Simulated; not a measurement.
Rock-salt YN was calculated with PBEsol (plane waves, PAW).

Numerical settings: plane-wave cutoff 520 eV, 12×12×12 k mesh, Fermi–Dirac smearing 0.01 eV, scalar-relativistic PAW data made under PBE.

The cell has the measured lattice: a = b = c = 4.877 Å, α = β = γ = 90.00°.

Problem. Predict the band gap, smallest direct gap on the k points sampled and direct gap at Γ.

Solution. 
band gap: 0.10 eV
smallest direct gap on the k points sampled: 0.48 eV
direct gap at Γ: 3.11 eV

Note: cell and atoms aren't relaxed at this level (pressure -2.1 GPa).

Spin–orbit coupling is not included; it can close the smallest gap of 0.10 eV.

The computed numbers hold no vibrational or temperature effects.

Computing time: around 3 core-seconds (rough).

The program is a quantum-chemistry and plane-wave code.
